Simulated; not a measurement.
Redistribution: C4H10 + C4H10S → C3H8S + C5H12

Species: C4H10 (butane) `CCCC`, singlet; C4H10S (1-butanethiol) `CCCCS`, singlet; C3H8S (1-propanethiol) `CCCS`, singlet; C5H12 (pentane) `CCCCC`, singlet. The partners trade CH3 for SH; both sit on C, so the bond types are kept.

Shapes, held fixed at every level: PBE0-D4/def2-TZVP. Flexible molecules stand in one conformer, not always the lowest. Programs: an electronic-structure code. Electronic energies: no zero-point or thermal term.

Question: Estimate ΔE of this reaction.

Answer: The highest level, CCSD(T)/CBS estimate, gives ΔE = +3.1 kJ/mol; the levels span +2.2 to +4.6. That is about zero within the method's error. The column of differences is taken from that level and isn't an error. No measured value is set beside it here. The CBS estimate extrapolates MP2 from def2-TZVPP and def2-QZVPP and adds CCSD(T) − MP2 in the triple-zeta set, cores frozen.

```csv
level,kind,ΔE (kJ/mol),less CCSD(T)/CBS estimate
r2SCAN-D4/def2-TZVPP,meta-GGA,+3.2,+0.1
B3LYP-D4/def2-TZVPP,global hybrid,+2.2,-0.9
wB97M-V/def2-TZVPP,range-separated hybrid,+2.6,-0.5
wB97X-V/def2-TZVPP,range-separated hybrid,+3.0,-0.1
B2PLYP/def2-TZVPP,double hybrid,+4.6,+1.5
MP2/def2-TZVPP,perturbation theory,+2.8,-0.3
CCSD/def2-TZVPP,coupled cluster or CI,+3.8,+0.7
CCSD(T)/CBS estimate,coupled cluster or CI,+3.1,0.0
```

Cost: 27 of the runs behind this (inputs of 12 to 17 atoms) took 3.1 s to 18 min of wall time each (median 8.5 s), on 1 to 4 threads of various AMD EPYC, Arm Neoverse and Intel Xeon processors (where recorded), plus one NVIDIA H100 GPU for 7 of the runs. Some hosts and some GPUs were shared with other jobs. The program was a development build.
